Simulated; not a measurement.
## Smallest direct gap on the k points sampled of rock-salt ScN at several levels of theory

No measured gap is used here.

```csv
level (code),value (eV),cell (Å³/atom)
BLYP,?,11.40
rVV10,0.93,11.62
r²SCAN+rVV10,1.27,11.31
LC-ωPBE,6.80,11.23
Hartree–Fock,9.50,11.40
```

What belongs in the gaps?


- BLYP, value (eV): 0.99

At these levels the smallest gap is indirect and lower: BLYP 0.09, rVV10 0.03, r²SCAN+rVV10 0.30, LC-ωPBE 5.44, Hartree–Fock 7.97 eV. Computed values are for a static lattice.  Values are at the level's own relaxed cell; BLYP at the measured cell; Hartree–Fock at the measured cell. Cutoffs and k meshes differ between the levels. The program's density-functional and Hartree–Fock values are scalar-relativistic unless marked +SOC, with PAW data made under PBE.
